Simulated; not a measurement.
in.yaml

```yaml
crystal:
  periodic: [false, false, false]
  atoms:
    - {symbol: B, position_ang: [0.000000, 0.000000, 0.787101]}
    - {symbol: Al, position_ang: [0.000000, 0.000000, -1.121712]}
    - {symbol: H, position_ang: [0.000000, 0.000000, 3.027101]}
    - {symbol: H, position_ang: [0.000000, 0.000000, -2.692490]}
basis:
  gaussian: {orbitals: 6-31G}
magnetization: {spin_polarized: false, initial_magnetization: 2}
correlation: {method: sc_nevpt2, electrons: outside_noble_gas, active_space: {window: {electrons: 2, orbitals: 3}}}
output: {forces: true}
```

```sh
$ dft run in.yaml --threads 1 --pin off --events-out ev --progress --plain --max-ram 2393MiB
```

Log:

```
328 factors; integrals over basis functions are off by at most 1.2e-4 eV
mean field evaluation 1: about -7276.6297 eV, gradient 9.8e0 eV
mean field evaluation 2: about -7276.6338 eV, gradient 9.8e0 eV
mean field evaluation 4: about -7277.6585 eV, gradient 1.7e0 eV
mean field evaluation 8: about -7277.6929 eV, gradient 4.3e-4 eV
mean field evaluation 16: about -7276.2212 eV, gradient 1.2e-1 eV
mean field evaluation 32: about -7276.5648 eV, gradient 6.8e-1 eV
mean field evaluation 64: about -7277.6929 eV, gradient 7.2e-6 eV
mean field -7277.69292335 eV, -267.4502819358 hartree, gradient 7.2e-6 eV, S^2 2.000000; 9 other end points of the search recorded, 0 dependent functions left out
reference -7277.69292335 eV, -267.4502819358 hartree; 11, 9 occupied and 15, 17 virtual orbitals, 328 factors
state -7277.69292335 eV, -267.4502819358 hartree
state -7277.69292335 eV, -267.4502819358 hartree; corrected -7280.18823267 eV, -267.5419828619 hartree
WARN: 1 active orbitals are nearly empty or full. The corrections depend on them more than the energy does, and are more stable in an active space without them
the calculation of the forces begins
Error: an active orbital is full or empty, and SC-NEVPT2 has no forces then: leave it out of the active space
```

The run gave no result to rely on (stopped by an error).

Ran on 1 thread of Arm Neoverse V2, shared host: 0.51 s wall, 0.17 GiB peak host memory.
